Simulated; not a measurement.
Results of PBE (PAW) for rock-salt MgSe.

Run with plane-wave cutoff 520 eV, 12×12×12 k mesh, perturbation theory, scalar-relativistic PAW data made under PBE.

The cell has the measured lattice: a = 5.4600 Å, b = 5.4600 Å, c = 5.4600 Å, α = 90.00°, β = 90.00°, γ = 90.00°.

Question: What does this level give for the TO(Γ) frequency and LO(Γ) frequency?

Answer: 
TO(Γ) frequency: 188 cm⁻¹
LO(Γ) frequency: 307 cm⁻¹

Note: the cell isn't this level's own, so it is under some stress, which shifts stiffness and frequencies.

Computing time: around 4 core-minutes (rough).
